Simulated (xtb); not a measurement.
xtb input:

```bash
xtb mol.xyz --gfn 2 --ohess tight --chrg 0 --uhf 1
```
mol.xyz:
```
8

C      1.61862597     0.12832869     0.03154347
C      0.32225102     0.47900660     0.03525794
H      2.39397303     0.87198752     0.02388376
H      0.06968863     1.46049297    -0.03348547
C     -0.84450126    -0.52070495    -0.00281006
H     -0.44846000    -1.52880408     0.03995716
H     -1.45117026    -0.38559954     0.89137802
H     -1.52043942    -0.42715318    -0.88711971
```

Problem. What final total energy does it print?

Solution. -8.83146 Eh (GFN2-xTB).
